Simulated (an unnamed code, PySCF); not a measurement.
Atom: indium atom, In, net charge 0, doublet state.

Quantity: ionisation energy (to the singlet state of charge +1; each state is the SCF solution reached for its spin), in eV. Cores are frozen in the correlated levels unless marked. Open shells are spin-unrestricted. No spin-orbit coupling. The frozen core is the preceding noble-gas configuration, with the filled d and f shells of earlier blocks. Past Kr the def2 sets carry scalar-relativistic core potentials. Basis-set limits of correlation are two-point, X^-3; Hartree-Fock from the larger set. [CCSD(T)-MP2]/basis is that difference in the basis named.

```tsv
level	program	ionisation energy (eV)
HF/def2-SVPD	unnamed code	5.20
HF/def2-TZVPPD	unnamed code	5.22
HF/def2-QZVPPD	unnamed code	5.22
PBE/def2-TZVPD	unnamed code	5.58
r2SCAN/def2-TZVPD	unnamed code	5.71
B3LYP/def2-TZVPD	unnamed code	5.64
PBE0/def2-TZVPD	unnamed code	5.62
BHLYP/def2-TZVPD	unnamed code	5.54
CAM-B3LYP/def2-TZVPD	unnamed code	5.67
wB97X-V/def2-TZVPD	unnamed code	5.51
B2PLYP/def2-TZVPD	unnamed code	5.50
MP2/def2-SVPD	unnamed code	5.34
RI-MP2/def2-TZVPPD	unnamed code	5.39
SCS-MP2/def2-TZVPPD	unnamed code	5.38
SCS-MP2/def2-QZVPPD	unnamed code	5.41
CCSD/def2-TZVPPD	unnamed code	5.45
CCSD/CBS(def2-TZVPPD,def2-QZVPPD)	unnamed code	5.49
CCSD(T)/def2-SVPD	unnamed code	5.42
RI-MP2/CBS(def2-TZVPPD,def2-QZVPPD)+[CCSD(T)-MP2]/def2-TZVPPD	unnamed code	5.52
RI-MP2/CBS(def2-TZVPPD,def2-QZVPPD)+[CCSD(T)-MP2]/def2-QZVPPD	unnamed code	5.51
CCSD(T)/CBS(def2-TZVPPD,def2-QZVPPD)	unnamed code	5.51
```

For comparison, minus the highest occupied orbital energy (PySCF): 2.86 eV at TPSS/def2-TZVPD, 4.28 eV at M06-2X/def2-TZVPD, 2.91 eV at BP86/def2-TZVPD.

The unnamed code is an electronic-structure program.
